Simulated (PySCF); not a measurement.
# Si2H6O (disiloxane): levels of theory compared

Wanted: a comparison of 6 runs (HF/3-21G, B3LYP/6-31G*, CAM-B3LYP/cc-pVDZ, M06-2X/cc-pVDZ, wB97M-V/cc-pVDZ, SCS-MP2/cc-pVDZ) of Si2H6O (disiloxane). The job is set up through a Python script.

The results are computed with PySCF 2.14.0.

3 further runs of the same task are left out: 1 that didn't finish, 2 set aside as unsound or not needed.

## Step 1: The structure to begin with

Si2H6O: 9 atoms, total charge 0, spin state singlet. As SMILES, `[SiH3]O[SiH3]`. One bond was lengthened or shortened from a relaxed shape.

Bond lengths: Si1–O2 1.879 Å, O2–Si3 1.634 Å, Si1–H4 1.487 Å, Si1–H5 1.483 Å, Si1–H6 1.487 Å, Si3–H7 1.483 Å, Si3–H8 1.486 Å, Si3–H9 1.487 Å. Some angles: Si1–O2–Si3 147.2°, O2–Si1–H4 110.2°, O2–Si1–H5 108.3°, O2–Si1–H6 110.2°, O2–Si3–H7 108.3°, O2–Si3–H8 110.2°, O2–Si3–H9 110.2°, H4–Si1–H5 109.6°, H4–Si1–H6 109.0°, H5–Si1–H6 109.6°.

## Step 2: The energy at HF/3-21G (run 1)

File calc.py:

```python
from pyscf import gto

molecule = gto.Mole()
molecule.atom = [
    ('Si', (-0.880661, 1.196907, -1.020638)),
    ('O', (0.425550, 0.090990, -0.245380)),
    ('Si', (0.775570, -1.038810, 0.881750)),
    ('H', (-1.957641, 0.370827, -1.626778)),
    ('H', (-0.231011, 2.016667, -2.071338)),
    ('H', (-1.476541, 2.087007, 0.010212)),
    ('H', (2.224270, -1.343130, 0.800010)),
    ('H', (-0.009310, -2.275600, 0.628780)),
    ('H', (0.448290, -0.527870, 2.238910)),
]
molecule.verbose = 4
molecule.spin = 0
molecule.max_memory = 1860
molecule.basis = '3-21g'
molecule.charge = 0
molecule.build()

mf = molecule.RHF()
mf.conv_tol = 1e-10
mf.kernel()
if not mf.converged:
    mf = mf.newton().run(mf.mo_coeff, mf.mo_occ)

etot = mf.e_tot
print('E = %.10f Eh' % etot)
```

Run with:

```bash
$ OMP_NUM_THREADS=1 python calc.py
```

Log:

```text
PySCF version 2.14.0

[... 61 lines left out ...]
converged SCF energy = -652.763137416605
E = -652.7631374166 Eh
```

It took 0.85 s on 1 thread of Arm Neoverse V1, shared host; peak memory 0.12 GiB.

## Step 3: A single-point energy at B3LYP/6-31G(d) (spherical functions) (run 2)

File input.xyz:

```xyz
9

Si    -0.880661     1.196907    -1.020638
O      0.425550     0.090990    -0.245380
Si     0.775570    -1.038810     0.881750
H     -1.957641     0.370827    -1.626778
H     -0.231011     2.016667    -2.071338
H     -1.476541     2.087007     0.010212
H      2.224270    -1.343130     0.800010
H     -0.009310    -2.275600     0.628780
H      0.448290    -0.527870     2.238910
```

File job.py:

```python
from pyscf import gto, dft

mol = gto.M(
    atom='input.xyz',
    verbose=3,
    charge=0,
    basis='6-31g*',
    max_memory=1860,
)

ks = dft.RKS(mol, xc='b3lyp')
ks.grids.level = 5
ks.conv_tol = 1e-10
ks.kernel()
if not ks.converged:
    ks = ks.newton().run(ks.mo_coeff, ks.mo_occ)

etot = ks.e_tot
print('E = %.10f Eh' % etot)
```

Run with:

```bash
$ OMP_NUM_THREADS=1 python job.py
```

Log:

```text
converged SCF energy = -657.856094682927
E = -657.8560946829 Eh
```

Run time: 13 s. Hardware: 1 thread of Arm Neoverse V1, shared host; peak memory 0.33 GiB.

Runs 3 to 5 aren't shown in full; the table further down has their settings and results.

## Step 4: The energy at SCS-MP2/cc-pVDZ (run 6)

File job.py:

```python
from pyscf import gto, scf, mp

mol = gto.Mole()
mol.atom = [
    ('Si', (-0.880661, 1.196907, -1.020638)),
    ('O', (0.425550, 0.090990, -0.245380)),
    ('Si', (0.775570, -1.038810, 0.881750)),
    ('H', (-1.957641, 0.370827, -1.626778)),
    ('H', (-0.231011, 2.016667, -2.071338)),
    ('H', (-1.476541, 2.087007, 0.010212)),
    ('H', (2.224270, -1.343130, 0.800010)),
    ('H', (-0.009310, -2.275600, 0.628780)),
    ('H', (0.448290, -0.527870, 2.238910)),
]
mol.verbose = 4
mol.max_memory = 1860
mol.spin = 0
mol.basis = 'cc-pvdz'
mol.charge = 0
mol.build()

mf = scf.RHF(mol)
mf.conv_tol = 1e-10
mf.kernel()
if not mf.converged:
    mf = mf.newton().run(mf.mo_coeff, mf.mo_occ)

pt = mp.MP2(mf, frozen=11).run()
etot = mf.e_tot + 1.2 * pt.e_corr_os + pt.e_corr_ss / 3
print(f'total energy: {etot:.8f} hartree')
```

Run with:

```bash
$ OMP_NUM_THREADS=1 python job.py
```

Log:

```text
PySCF version 2.14.0

[... 63 lines left out ...]
converged SCF energy = -656.26578724806
[... 1 line left out ...]
******** <class 'pyscf.mp.mp2.RMP2'> ********
nocc = 10, nmo = 69
frozen orbitals 11
E(RMP2) = -656.659377076015  E_corr = -0.393589827954854
E(SCS-RMP2) = -656.670014982194  E_corr = -0.404227734133971
E_corr(same-spin) = -0.0785539147059846
E_corr(oppo-spin) = -0.315035913248869
total energy: -656.67001498 hartree
```

Wall time 1.9 s (1 thread of Arm Neoverse V1, shared host); peak memory 0.17 GiB.

## Step 5: The series

```tsv
run	level	integration grid	nlc grid	energy (Eh)	dipole moment (D) of the reference	HOMO energy (eV)	LUMO energy (eV)	wall time
1	HF/3-21G	–	–	-652.763137	1.59	-11.50	3.61	0.85 s
2	B3LYP/6-31G* (spherical functions)	5	–	-657.856095	1.60	-7.86	-0.56	13 s
3	CAM-B3LYP/cc-pVDZ	5	–	-657.825259	1.60	-9.53	0.77	26 s
4	M06-2X/cc-pVDZ	5	–	-657.760028	1.64	-9.55	0.61	32 s
5	wB97M-V/cc-pVDZ	5	1	-657.759919	1.61	-10.43	1.58	94 s
6	SCS-MP2/cc-pVDZ	–	–	-656.670015	1.73	-11.83	3.20	1.9 s
```

## Step 6: What came out

| quantity | value |
| --- | --- |
| run 6: total energy | -656.67001 Eh |
| run 6: dipole moment (Hartree–Fock density) | 1.73 D |
| run 6: HOMO energy (Hartree–Fock orbitals) | -11.83 eV |
| run 6: LUMO energy (Hartree–Fock orbitals) | 3.20 eV |
| run 6: HOMO–LUMO gap (Hartree–Fock orbitals) | 15.03 eV |
| run 6: correlation energy (11 core orbitals frozen) | -404.2 mEh |

In words: Over runs 1, 2, 3, 4, 5 the dipole moment (its size) runs from 1.59 D (HF/3-21G) to 1.64 D (M06-2X/cc-pVDZ). The two ends differ in method and basis. Over runs 1, 2, 3, 4, 5 the HOMO–LUMO gap runs from 7.29 eV (B3LYP/6-31G*) to 15.11 eV (HF/3-21G). Totals of different functionals can't be ranked against each other. All runs together took 2.8 min, the longest 94 s.
